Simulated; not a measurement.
**Worked energetics: beta-cristobalite SiO2(100) with geminal silanols**

System: beta-cristobalite SiO2(100) with geminal silanols in a 10.3 x 10.3 Å surface cell, sampled on 1x1x1. These are PBE-D3(BJ) (plane waves to 420 eV, PAW) values and carry that method's errors. The slab states were run without spin polarisation. Saddle heights at 0 K without zero-point terms (NEB or saddle search) between local minima from single starting guesses; cell and mesh not converged. The saddle order is not shown.

Step: HF replaces an OH group, which becomes water.

Total energies of the cell in eV (only differences have meaning):

```csv
state,energy (eV)
slab before HF arrives,-21539.108
free HF in a box,-824.206
start,-22363.869
top of the barrier,-22362.781
end,-22364.079
```

### Question
Work out the barrier, the reaction energy, the back barrier, the adsorption energy, whether reaction or desorption wins, the rate at 373 K and the temperature at which it reaches one per second, for an assumed prefactor of 1e13 per second.

### Answer
Barrier = -22362.781 - (-22363.869) = 1.09 eV. Reaction energy = -22364.079 - (-22363.869) = -0.21 eV. Back barrier = barrier - reaction energy = 1.30 eV.
Adsorption energy = -22363.869 - (-21539.108) - (-824.206) = -0.55 eV. Against the free HF and the slab the top lies at adsorption energy + barrier = +0.53 eV, above the separated reactants, so on energy alone an adsorbed molecule leaves more readily than it reacts.
With equal prefactors, reaction over desorption at 373 K = exp((0.55 - 1.09) / 0.0321) = about 10^-7; desorption usually has the larger prefactor, which lowers this ratio.
With an assumed prefactor of 1e13 per second, the rate at 373 K (kT = 0.0321 eV) is 1e13 x exp(-1.09 / 0.0321) = about 10^-1.7 per second, and it reaches one per second at T = 1.09 / (8.617e-5 x ln 1e13) = about 420 K. This rate is for a molecule that stays adsorbed; most leave first. A hydrogen atom moves in this step, so zero-point energy and tunnelling, left out here, usually make it faster, above all at low temperature.

The cristobalite slab is an idealised model of a hydroxylated silica surface, not a relaxed bulk phase.
